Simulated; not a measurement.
Starting geometry of a relaxation: CHCl3, start shape: square planar, second arrangement of the ligands; pre-relaxed with PBE0-D3(BJ)/def2-TZVP. The geometry shown is the pre-relaxed one.

```xyz
5

C      0.0000     0.0065     0.0000
Cl     2.0761    -0.2905     0.0000
Cl     0.0000     1.6404     0.0000
Cl    -2.0761    -0.2905     0.0000
H      0.0000    -1.0660     0.0000
```
Charge 0, spin multiplicity 1.

Q: Describe the outcome of relaxing it with frozen-core MP2/def2-TZVP, restricted as run.

A: After 5 energy evaluations the energy has fallen by 0.26 kJ/mol and the intended bonds are there, in a shape that is four-coordinate with largest angles of 180° (trans Cl/H) and 164° (trans Cl/Cl). The end point (C2v): saddle of order 2, 1357i, 579i cm⁻¹. The lowest imaginary mode moves mainly H5. The symmetry of the start probably held the run here.
Displaced along the imaginary mode, the structure relaxes by a further 481.1 kJ/mol and now the bonds are those of the previous point, in a shape that is tetrahedral (now against before: C–Cl 1.76 against 1.64/2.08 Å; corresponding bond angles differing by up to 72°). The end point (C3v): minimum.

Final distances C1–Cl2 1.761 Å, C1–Cl3 1.761 Å, C1–Cl4 1.761 Å, C1–H5 1.085 Å; angles at C1 108, 108, 108, 111, 111, 111°.

Bonds are judged by distance (1.2 times the sum of covalent radii, 1.32 for bridging hydrogen, 1.5 where pieces are held stiffly; atoms across a flat four-ring of two O, N, S or halogen bridges, and doubly bridged s-block atoms, are not joined).
